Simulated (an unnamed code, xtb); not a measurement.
**Relative energy of two isomers of C3H2N+**

We compare I, `C#C[N+]#C`, a singlet, with II, `C#CC#[NH+]`, a singlet. Both are isolated ions in the gas phase, relaxed with B3LYP-D3(BJ)/def2-SVP.

Problem. Estimate E(II) − E(I) at the level CCSD(T)/def2-TZVPP.

Solution. Calculated at CCSD(T)/def2-TZVPP: E(II) − E(I) = −79.6 kJ/mol, so structure II lies lower.

Level by level:

| level | geometry | E(II) − E(I) (kJ/mol) | departure from the last row (kJ/mol) | job, with rough time for the two |
| --- | --- | --- | --- | --- |
| GFN2-xTB | GFN2-xTB | −24.1 | +55.5 | optimisation |
| HF/STO-3G | GFN2-xTB | −81.3 | −1.7 | single point, 2.7 s |
| r2SCAN-D4/def2-SVP | GFN2-xTB | −80.2 | −0.5 | single point, 14 s |
| B3LYP-D3(BJ)/def2-SVP | B3LYP-D3(BJ)/def2-SVP | −75.6 | +4.1 | optimisation, 15 s |
| HF/def2-TZVPP | B3LYP-D3(BJ)/def2-SVP | −84.8 | −5.2 | part of the CCSD(T) run |
| MP2/def2-TZVPP | B3LYP-D3(BJ)/def2-SVP | −82.5 | −2.9 | part of the CCSD(T) run |
| CCSD(T)/def2-TZVPP | B3LYP-D3(BJ)/def2-SVP | −79.6 |  | single point, 21 s |

As drawn, II has 1 C–C, 1 N–H in place of 1 C–N, 1 C–H.

None of the levels shown reverses the order. The largest departure from CCSD(T)/def2-TZVPP is that of GFN2-xTB, 55.5 kJ/mol.

With harmonic frequencies from B3LYP-D3(BJ)/def2-SVP (ideal gas, rigid rotor, one conformer each, 298.15 K, 1 atm): on the last row, ΔE + ΔZPE = −78.4, ΔH = −78.2, ΔG = −78.8 kJ/mol.

The correlated steps freeze 4 core orbitals. Programs: unnamed code, xtb 6.7.1; the last row on 1 thread of Intel(R) Xeon(R) Platinum 8259CL CPU @ 2.50GHz (Skylake/Cascade Lake) on a shared host.
